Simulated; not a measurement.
Input file:

```yaml
crystal:
  periodic: [false, false, false]
  atoms:
    - { symbol: C, position_ang: [-0.42729, 1.14723, -0.51994] }
    - { symbol: S, position_ang: [0.25087, 0.72614, 1.13078] }
    - { symbol: S, position_ang: [1.39519, -0.88168, 0.75686] }
    - { symbol: O, position_ang: [0.41583, -2.21011, 0.97009] }
    - { symbol: H, position_ang: [0.38326, 1.1864, -1.23975] }
    - { symbol: H, position_ang: [-0.8904, 2.12267, -0.42009] }
    - { symbol: H, position_ang: [-1.17044, 0.41073, -0.80884] }
    - { symbol: H, position_ang: [0.38331, -2.46872, 1.89756] }
basis:
  gaussian: { orbitals: "6-31G*" }
hamiltonian:
  xc: b3lyp
  dispersion: d4
relax:
  f_tol: 0.015
  max_steps: 40
```

Launched with:

```bash
$ dft run input.yaml --threads 1 --pin off --max-ram 2048MiB --backend cpu --events-out ev --progress --plain --runs-dir out
```

Hardware: 1 thread of Intel(R) Xeon(R) 6975P-C (Granite Rapids), with other jobs on the host.

Problem. Roughly how long does this run take, and how much memory?

Solution. 18 s, with a peak of 0.17 GiB, for 8 ionic steps.
